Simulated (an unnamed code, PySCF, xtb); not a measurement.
Pair of molecules: H2O (SMILES O) (first 3 atoms) with ClF (SMILES FCl); geometry from B3LYP-D3(BJ)/def2-TZVP, rigid monomers moved along the line of their centres of mass till O1···Cl5 is 2.20 Å.
(charge 0, multiplicity 1):
```xyz
5

O     -0.329     0.464     0.027
H     -0.715    -0.333    -0.355
H      0.547     0.550    -0.368
F      0.349    -0.450     3.730
Cl     0.046    -0.040     2.140
```

Interaction energies are E(AB) − E(A) − E(B) at the monomers' geometry in the complex; basis-set methods are counterpoise corrected.

Correlated levels freeze the cores. CBS: X⁻³ extrapolation of the correlation energy, Hartree–Fock from the larger set. Rows in 6-31G* carry no dispersion term and start afresh at each structure (6-31G* with six Cartesian d functions). MP2/6-31G* freezes PySCF's default core.

Codes used: unnamed code (Gaussian orbitals); PySCF for 6-31G* rows, the dispersion terms; xtb for the GFN methods. Values without a source in brackets are computed.

| level | interaction energy (kJ/mol) |
|---|---|
| GFN1-xTB | -25.9 |
| HF/aug-cc-pV(D+d)Z | 7.8 |
| PBE-D3(BJ)/def2-TZVPPD | -31.6 |
| r2SCAN-D4/def2-TZVPPD | -31.7 |
| PBE0-D4/def2-TZVPPD | -25.1 |
| wB97X-V/def2-TZVPPD | -15.6 |
| wB97M-V/def2-TZVPPD | -16.4 |
| MP2/6-31G* | -1.3 |
| MP2/CBS(aug-cc-pV(T+d)Z, aug-cc-pV(Q+d)Z) | [?] |

Question: Fill in the missing entries.

Answer: 
- MP2/CBS(aug-cc-pV(T+d)Z, aug-cc-pV(Q+d)Z), interaction energy (kJ/mol): -18.5

The unnamed code is a quantum-chemistry and plane-wave program.
